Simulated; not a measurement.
For HgI2 (P4₂/nmc, No. 137), LDA (PAW) gives:

```
Item                               Value
------------------------------  --------
equilibrium lattice constant a   4.339 Å
c axis length                   11.856 Å
```

Question: What does r²SCAN-D4 (PAW) give for the same quantities?

Answer: 
- lattice constant a: 4.430 Å (grows by 2.1 %)
- lattice parameter c: 12.630 Å (grows by 6.5 %)

Changes are worked out from the printed values.

Unless a cell is named, each level is at its own relaxed cell (LDA 37.20, r²SCAN-D4 41.31 Å³/atom).

Levels without +SOC leave out spin–orbit coupling, which shifts energies and cells of such heavy elements.

Caveats: the relaxation could not lower the start's symmetry, so the cell can be a saddle point above a distorted one (LDA, r²SCAN-D4). The program's density-functional and Hartree–Fock values are scalar-relativistic unless marked +SOC, with PAW data made under PBE.

The program is an electronic-structure code.
